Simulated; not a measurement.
Job for the program: U-CCSD(T)/cc-pV(D+d)Z on CS, a point of a bond scan (R = 1.379 Å). Files ending in .json are basis or fitting sets from the Basis Set Exchange.

Input:
```yaml
crystal:
  periodic: [false, false, false]
  atoms:
    - {symbol: C, position_ang: [-0.00000000, -0.00000000, -1.11416208]}
    - {symbol: S, position_ang: [0.00000000, 0.00000000, 0.26461349]}
basis:
  gaussian:
    orbitals: cc-pV_D+d_Z.json
correlation: {method: ccsd_t, electrons: outside_noble_gas}
scf: {omitted_lower_state_checks: [cluster_reference]}
magnetization: {spin_polarized: true, initial_magnetization: 0}
```

### Question
What total energy does the run end on?

### Answer
-435.5678 hartree (reference determinant -435.3033, T1 diagnostic 0.017).
